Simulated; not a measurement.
Reaction: C2H6S (SMILES CSC) → CH3 (SMILES [CH3], doublet) + CH3S (SMILES C[S], doublet) (the C-S bond breaks)
Each species at its own B3LYP-D3(BJ)/def2-TZVP minimum.

Quantity: bond dissociation energy (enthalpy at 298 K, B3LYP-D3(BJ) rigid-rotor harmonic-oscillator terms), in kcal/mol. Radicals and triplets start from unrestricted determinants; spin-orbit coupling is neglected. CBS(X,Y): correlation extrapolated as X^-3, Hartree-Fock from the larger set. A bracket is a step between two methods taken in the basis named. Functionals run without relativity, which enters their misses. Double hybrids freeze cores in their MP2 part. 'core' is core correlation in cc-pwCVTZ (1s frozen past Ne), 'X2C' scalar relativity in cc-pVTZ-DK, both at CCSD(T).

CCSD(T)/CBS(cc-pV(T+d)Z,cc-pV(Q+d)Z) + [CCSDT(Q) - CCSD(T)]/cc-pV(D+d)Z + core + X2C gives 73.8 kcal/mol.

**Question.** What does PBE/def2-TZVPD give here, and how do the other levels compare?

**Answer.** PBE gives 72.4 kcal/mol, 1.4 kcal/mol below it. Differences of the others: r2SCAN/def2-TZVPD -6.5; wB97M-V/def2-TZVPD 0.1; B2PLYP/def2-TZVPD -4.7; CCSD(T)/CBS(cc-pV(T+d)Z,cc-pV(Q+d)Z) + core + X2C 0.0 kcal/mol. Nearer than PBE: wB97M-V/def2-TZVPD, CCSD(T)/CBS(cc-pV(T+d)Z,cc-pV(Q+d)Z) + core + X2C.
